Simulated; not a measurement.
# How far a parabola holds: energy against volume of zinc-blende AgI (metastable phase)

Zinc-blende AgI (metastable phase), treated with r²SCAN (plane waves, PAW). Settings: plane-wave cutoff 560 eV, 10×10×10 k mesh, Fermi–Dirac smearing 0.01 eV, no spin polarisation, scalar-relativistic PAW data made under PBE. The cell has no free parameter but its volume, all volumes share cutoff and mesh, and the runs aren't spin-polarised. Energies are free energies at the run's smearing, counted from the lowest row; static lattice.

| V (Å³/atom) | E (meV/atom) |
|---|---|
| 33.422 | ? |
| 34.133 | 5.61 |
| 34.845 | 1.34 |
| 35.556 | 0.00 |
| 36.267 | 1.25 |
| 36.978 | 4.77 |

Taking a parabola for E over the 5 complete rows: With u = V - 35.6, the rows have u = -1.4670, -0.7550, -0.0440, 0.6670, 1.3780. Least squares gives E = -0.007 - 0.0211·u + 2.5653·u². Residuals (row less fit): 0.065, -0.131, 0.001, 0.130, -0.065; standard error 0.146 (degrees of freedom: 2). The fitted curve has its minimum at V = 35.6, where E = -0.01. Its curvature is d²E/dV² = 2 × 2.5653 meV/Å⁶, so B = V0·d²E/dV² × 0.1602 = 29.3 GPa.

Problem. Estimate the missing E (V = 33.422); what did the run itself give?

Solution. u = -2.1780, so E = -0.007 - 0.0211 × (-2.1780) + 2.5653 × (-2.1780)² = 12.208 meV/atom. The calculation gives 13.21 meV/atom, 1.002 meV/atom above the prediction (7.6 % of the range of E in the table). The row lies outside the fitted rows, so this is an extrapolation. From the scatter of the fitted rows alone, a prediction at this place has a standard error of 0.345 meV/atom, so the miss is 2.9 times that.

The residuals are curvature that a parabola lacks, not noise. A solid that stiffens under compression and softens on expansion lies above the parabola at the compressed end and under it at the expanded end, as this row does. A third-order Birch-Murnaghan fit to the whole scan has B0 = 29.1 GPa. Only scans are tabulated whose curvature falls smoothly with volume, and where the parabola meets the shown rows within 5 % of their range and misses the end by 0.1 meV or more.

Spin–orbit coupling is not included.
